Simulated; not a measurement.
The input, for the program:

```yaml
crystal:
  periodic: [false, false, false]
  atoms:
    - {symbol: Si, position_ang: [-0.086624, -0.032276, 0.579137]}
    - {symbol: O, position_ang: [0.088491, 0.099651, -1.058633]}
    - {symbol: H, position_ang: [0.642493, -1.228094, 1.108382]}
    - {symbol: H, position_ang: [0.485976, 1.218586, 1.144898]}
    - {symbol: H, position_ang: [-0.119403, -0.672933, -1.586426]}
basis:
  gaussian: {orbitals: cc-pVDZ, point_charges: [{charge: -1.00, position_ang: [4.048, 0.299, 0.632]}]}
magnetization: {spin_polarized: false, initial_magnetization: 3}
correlation: {active_space: {window: {electrons: 3, orbitals: 8}}}
output: {forces: true}
```

```sh
$ dft run in.yaml --threads 1 --pin off --events-out ev --progress --plain --max-ram 2393MiB
```

The program prints:

```
440 factors; integrals over basis functions are off by at most 1.1e-3 eV
mean field evaluation 1: about -9934.8254 eV, gradient 3.3e1 eV
mean field evaluation 2: about -9934.8307 eV, gradient 3.3e1 eV
mean field evaluation 4: about -9937.8319 eV, gradient 1.1e1 eV
mean field evaluation 8: about -9938.5752 eV, gradient 1.2e0 eV
mean field evaluation 16: about -9938.6318 eV, gradient 1.9e-3 eV
mean field evaluation 32: about -9939.3974 eV, gradient 1.9e-1 eV
mean field evaluation 64: about -9939.3990 eV, gradient 1.0e-1 eV
mean field evaluation 96: about -9938.5334 eV, gradient 1.1e0 eV
mean field -9939.39914295 eV, -365.2661813368 hartree, gradient 3.0e-6 eV, S^2 3.750000; 15 other end points of the search recorded, 0 dependent functions left out
reference -9939.39914295 eV, -365.2661813368 hartree; 14, 11 occupied and 33, 36 virtual orbitals, 440 factors
state -9939.51897593 eV, -365.2705851173 hartree
the calculation of the forces begins
Total energy: -9939.51897593 eV, -365.2705851173 hartree
Atom 0 at    -0.086624    -0.032276     0.579137 Å, force    -0.628980    -0.942030     7.683346 eV/Å
Atom 1 at     0.088491     0.099651    -1.058633 Å, force     2.603677     4.820031    -4.075680 eV/Å
Atom 2 at     0.642493    -1.228094     1.108382 Å, force    -0.158155     0.267424    -0.434643 eV/Å
Atom 3 at     0.485976     1.218586     1.144898 Å, force    -0.223466    -0.043989    -0.468963 eV/Å
Atom 4 at    -0.119403    -0.672933    -1.586426 Å, force    -1.453839    -4.099057    -2.674588 eV/Å
Dipole moment:     0.180951     0.161228     0.039407 e Å
```

Natural occupations: 0.9990 0.9970 0.9961 0.0033 0.0030 0.0008 0.0006 0.0002.

Forces (eV/Å):
```
Si  -0.629 -0.942  7.683
O    2.604  4.820 -4.076
H   -0.158  0.267 -0.435
H   -0.223 -0.044 -0.469
H   -1.454 -4.099 -2.675
```

Ran on 1 thread of Arm Neoverse V1, shared host: 8 s wall, 0.09 GiB peak host memory.
